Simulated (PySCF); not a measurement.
Isomers of C4H12Si, one conformer each. Computed with core-valence-separated Tamm–Dancoff BHandHLYP/aug-pcX-1 (pcseg-1 on H, def2-SVPD on Si) in PySCF, non-relativistic, gas phase, PBE0-D3(BJ)/def2-SVP geometry. BHandHLYP without relativity tends to put these K edges a few eV too low, so spacings mean more than positions.

P. `C[Si](C)(C)C`
Q. `CC(C)(C)[SiH3]`
R. `CCC[SiH2]C`

Main lines, eV (oscillator strength):
1. C K: 285.4 (0.032), 286.0 (0.022), 286.2 (0.096), 286.2 (0.094), 286.9 (0.016)
2. C K: 285.7 (0.243)
3. C K: 285.2 (0.009), 285.2 (0.014), 285.7 (0.014), 285.7 (0.027), 285.8 (0.030)
Listed: the first five lines at most of each edge with a tenth or more of its strongest line's intensity; roots within 0.03 eV on the same or equivalent atoms are summed. Only the lowest roots were sought, and the top ones are left out.

Problem. Which spectrum belongs to which isomer?

Solution. 1 = Q, 2 = P, 3 = R.
- P: first C line listed at 285.7 eV, hole on the Si-methyl carbon.
- Q: first C line listed at 285.4 eV, hole on the methyl carbon.
- R: first C line listed at 285.2 eV, hole on the methyl carbon.

Problem. What are the ground-state energies of the isomers at BHandHLYP/aug-pcX-1 (pcseg-1 on H, def2-SVPD on Si), relative to the lowest?

Solution. P 0.0, Q 121.6, R 82.6 kJ/mol (electronic energies on these geometries, no dispersion or zero-point terms).

Time and hardware: 3 timed runs behind this (inputs of 17 atoms) took 9.5 to 24 s of wall time each, on one thread of Intel Xeon Platinum 8488C (where recorded). Some hosts were shared with other jobs, which can slow a run.
